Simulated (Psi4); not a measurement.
# CH4O (methanol) at CCSD(T)/6-311+G(d,p) (sweep point 7)

Aim: the energy change on altering one bond length of CH4O (methanol) at CCSD(T)/6-311+G** (sweep point 7), from 2 runs. 

Program for the calculation: Psi4 1.11.

## 1. The structure to begin with

The species is CH4O (6 atoms), meant as a singlet with charge 0. As SMILES, `CO`. The shape is that of a PBE0-D4/def2-TZVP optimisation.

Bond lengths: C1–O2 1.409 Å, C1–H3 1.090 Å, C1–H4 1.097 Å, C1–H5 1.097 Å, O2–H6 0.959 Å. Angles: C1–O2–H6 108.5°, O2–C1–H3 107.0°, O2–C1–H4 112.4°, O2–C1–H5 112.4°, H3–C1–H4 108.1°, H3–C1–H5 108.1°, H4–C1–H5 108.6°.

## 2. A single-point energy at CCSD(T)/6-311+G(d,p) (sweep point 7)

The input, calc.in:

```
memory 1.6 GB

molecule geom {
  0 1
  C     -0.088400    -0.207400    -0.275700
  O     -0.165000     0.316500     1.030100
  H     -0.864700    -0.968400    -0.360900
  H      0.878800    -0.683600    -0.479200
  H     -0.272700     0.554400    -1.043400
  H      0.512100     0.988500     1.129100
  symmetry c1
}

set {
  reference rhf
  puream true
  scf_type pk
  num_frozen_docc 2
}

energy('ccsd(t)/6-311+G**')
print_variables()
```

Launch:

```bash
$ psi4 -i calc.in -o calc.out -n 1
```

calc.out, shortened:

```text
[...]
  Running in c1 symmetry.
[...]
  Nuclear repulsion =   40.458002606553038
[...]
  Multiplicity = 1
[...]
  Nalpha       = 9
  Nbeta        = 9
[...]
    Number of basis functions: 68
[...]
   @RHF iter   1:  -114.99769753770636   -5.84905e-01   6.09421e-03 ADIIS/DIIS
[...]
   @RHF iter  11:  -115.07971703868999   -1.43530e-12   3.29908e-09 DIIS
[...]
    Orbital Energies [Eh]
    ---------------------
    Doubly Occupied:
       1A    -20.558711     2A    -11.273729     3A     -1.363758
       4A     -0.927006     5A     -0.695393     6A     -0.621902
       7A     -0.597242     8A     -0.502829     9A     -0.450941
[...]
  @RHF Final Energy:  -115.07971703868999
   => Energetics <=
    Nuclear Repulsion Energy =             40.4580026065530376
    One-Electron Energy =                -237.0924157450754137
    Two-Electron Energy =                  81.5546960998323840
    Total Energy =                       -115.0797170386899921
[...]
 Multipole Moments:
 ------------------------------------------------------------------------------------
     Multipole            Electronic (a.u.)      Nuclear  (a.u.)        Total (a.u.)
 ------------------------------------------------------------------------------------
 L = 1.  Multiply by 2.5417464519 to convert [e a0] to [Debye]
 Dipole X            :         -0.1398962            0.6406786            0.5007825
 Dipole Y            :          0.5991558           -0.3895885            0.2095673
 Dipole Z            :          1.5994636           -2.1569239           -0.5574603
 Magnitude           :                                                    0.7781154
[...]
      * MP2 total energy                      = -115.444856924789846
[...]
      * CCSD total energy                     = -115.466144757037057
[...]
      * CCSD(T) total energy                  = -115.476826026102557
[...]
```

Run time: 6 s. Hardware: 1 thread of INTEL XEON PLATINUM 8581C at 2.30GHz (Emerald Rapids), shared host; peak memory 0.39 GiB.

## 3. The distorted shape at the same level

The input, input.in:

```
memory 1600 mb

molecule {
  0 1
  C      0.532668     0.401427    -0.207537
  O      0.456068     0.925327     1.098263
  H     -0.864700    -0.968400    -0.360900
  H      1.499868    -0.074773    -0.411037
  H      0.348368     1.163227    -0.975237
  H      1.133168     1.597327     1.197263
  symmetry c1
}

set basis 6-311+G**
set reference rhf
set puream true
set scf_type pk
set num_frozen_docc 2

energy('ccsd(t)')
print_variables()
```

Launch:

```bash
$ psi4 -i input.in -o input.out -n 1
```

input.out, shortened:

```text
[...]
  Running in c1 symmetry.
[...]
  Nuclear repulsion =   38.396683856474787
[...]
  Multiplicity = 1
[...]
  Nalpha       = 9
  Nbeta        = 9
[...]
    Number of basis functions: 68
[...]
   @RHF iter   1:  -114.83063183945933   -7.38259e-01   6.23112e-03 ADIIS/DIIS
[...]
   @RHF iter  11:  -114.93360670069146   -5.82645e-12   7.04128e-09 DIIS
[...]
    Orbital Energies [Eh]
    ---------------------
    Doubly Occupied:
       1A    -20.585350     2A    -11.356243     3A     -1.388580
       4A     -0.914704     5A     -0.715670     6A     -0.650842
       7A     -0.580751     8A     -0.476167     9A     -0.379239
[...]
  @RHF Final Energy:  -114.93360670069146
   => Energetics <=
    Nuclear Repulsion Energy =             38.3966838564747874
    One-Electron Energy =                -232.5654859240020755
    Two-Electron Energy =                  79.2351953668358249
    Total Energy =                       -114.9336067006914561
[...]
 Multipole Moments:
 ------------------------------------------------------------------------------------
     Multipole            Electronic (a.u.)      Nuclear  (a.u.)        Total (a.u.)
 ------------------------------------------------------------------------------------
 L = 1.  Multiply by 2.5417464519 to convert [e a0] to [Debye]
 Dipole X            :          0.7734176            0.1318287            0.9052463
 Dipole Y            :          1.5319162           -0.8884092            0.6435071
 Dipole Z            :          1.7820254           -2.2127708           -0.4307454
 Magnitude           :                                                    1.1912657
[...]
      * MP2 total energy                      = -115.311105353007250
[...]
      * CCSD total energy                     = -115.342194236817491
[...]
      * CCSD(T) total energy                  = -115.357227795451024
[...]
```

It took 6.3 s on 1 thread of INTEL XEON PLATINUM 8581C at 2.30GHz (Emerald Rapids), shared host; peak memory 0.39 GiB.

## 4. Results

Level: CCSD(T)/6-311+G** (sweep point 7), 2 core orbitals frozen.

| quantity | value |
| --- | --- |
| first shape: total energy | -115.47683 Eh |
| first shape: HOMO energy (Hartree–Fock orbitals) | -12.27 eV |
| first shape: LUMO energy (Hartree–Fock orbitals) | 1.91 eV |
| first shape: HOMO–LUMO gap (Hartree–Fock orbitals) | 14.18 eV |
| first shape: correlation energy (2 core orbitals frozen) | -397.1 mEh |
| first shape: (T) correction | -10.68 mEh |
| first shape: T1 diagnostic | 0.010 |
| distorted shape: total energy | -115.35723 Eh |
| distorted shape: HOMO energy (Hartree–Fock orbitals) | -10.32 eV |
| distorted shape: LUMO energy (Hartree–Fock orbitals) | 1.40 eV |
| distorted shape: HOMO–LUMO gap (Hartree–Fock orbitals) | 11.72 eV |
| distorted shape: correlation energy (2 core orbitals frozen) | -423.6 mEh |
| distorted shape: (T) correction | -15.03 mEh |
| distorted shape: T1 diagnostic | 0.021 |
| energy change with the C1–H3 bond stretched from 1.090 to 1.963 Å | 3.254 eV |

What this shows: With the C1–H3 bond stretched from 1.090 to 1.963 Å the energy rises by 3.25 eV (75 kcal/mol). The first shape isn't relaxed at this level, so the change isn't measured from a minimum. A restricted reference can't describe the breaking bond well at this length. The triples (first shape) make up 2.7 % of the correlation energy. The T1 diagnostic (distorted shape) of 0.021 is above the customary mark for such species, so a single reference may not serve. The triples (distorted shape) make up 3.5 % of the correlation energy.
